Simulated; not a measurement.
Molecule: C₃H₇O, net charge 1, singlet state. It need not be the lowest isomer of its formula. 
Geometry from a B3LYP-D3(BJ)/def2-TZVP optimisation:
```xyz
11

O     -0.1277    -0.1231     1.3242
C     -0.0056    -0.0130     0.0592
C      0.0768     1.3013    -0.5922
C      0.0513    -1.2702    -0.6903
H     -0.2572     2.1201     0.0440
H      0.2834    -2.1171    -0.0493
H     -0.4715     1.2943    -1.5359
H      1.1316     1.4642    -0.8551
H      0.7423    -1.1891    -1.5306
H     -0.9464    -1.4230    -1.1283
H     -0.1955     0.7269     1.8013
```
Charge +1, spin multiplicity 1.

Basis-set convergence of Hartree-Fock and CCSD correlation energies (hartree) with the program. Valence correlation only, unless marked. Spin-orbit coupling is left out. Non-relativistic.

```csv
basis,functions,E(HF),"E(corr, CCSD)"
cc-pVDZ,91,-192.30894,-0.63401
cc-pVTZ,218,?,?
```

Problem. Some entries are withheld; supply them.

Solution. 
- cc-pVTZ, E(HF): -192.36682
- cc-pVTZ, E(corr, CCSD): -0.76341
